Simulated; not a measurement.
A run for the program: U-CCSD(T)/cc-pVTZ on CH4O (SMILES CO), a point of a bond scan (R = 1.563 Å).

Input:
```yaml
crystal:
  periodic: [false, false, false]
  atoms:
    - {symbol: C, position_ang: [-0.62975669, 0.15473928, 0.15036511]}
    - {symbol: O, position_ang: [0.80969888, -0.28789503, -0.26716976]}
    - {symbol: H, position_ang: [-0.79856416, 0.05001788, 1.22795987]}
    - {symbol: H, position_ang: [-1.32460837, -0.50222009, -0.37088788]}
    - {symbol: H, position_ang: [-0.84623247, 1.18809559, -0.14286853]}
    - {symbol: H, position_ang: [1.44809050, 0.27667585, 0.17934454]}
basis:
  gaussian:
    orbitals: cc-pVTZ
correlation: {method: ccsd_t, electrons: outside_noble_gas}
scf: {omitted_lower_state_checks: [cluster_reference]}
magnetization: {spin_polarized: true, initial_magnetization: 0}
```

### Question
Predict the final total energy.

### Answer
-115.5406 hartree (reference determinant -115.0744, T1 diagnostic 0.010).

### Question
How many basis functions does it have, and what does it roughly cost on one machine?

### Answer
116 functions; roughly 13 core-seconds.
